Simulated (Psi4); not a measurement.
CH₅N, charge +2, triplet, at a GFN2-xTB geometry of the parent state (a state made from the parent by changing its charge; the spin is typed, not shown lowest).

The Psi4 input:
```
memory 2 GB

molecule mol {
2 3
  C    -0.669783    0.083071    0.004650
  N     0.687714   -0.106460   -0.016566
  H    -1.221438   -0.723763   -0.479165
  H    -0.952323    1.070245   -0.427585
  H    -1.043572    0.252357    1.040407
  H     1.105585   -0.925381   -0.446852
  H     1.316449    0.573334    0.401260
}

set basis def2-svp
set reference uks

energy('cam-b3lyp')
print_variables()
```

What does this run give for the total energy, nuclear repulsion energy, <S^2>?


The total energy comes out as -94.6269 Eh. The nuclear repulsion energy comes out as 42.9622 Eh and the <S^2> comes out as 2.008.

These values belong to the state on which the SCF converged, which isn't shown to be the lowest.

Roughly what does it cost on one core?

about 13 core-seconds (a rough figure).
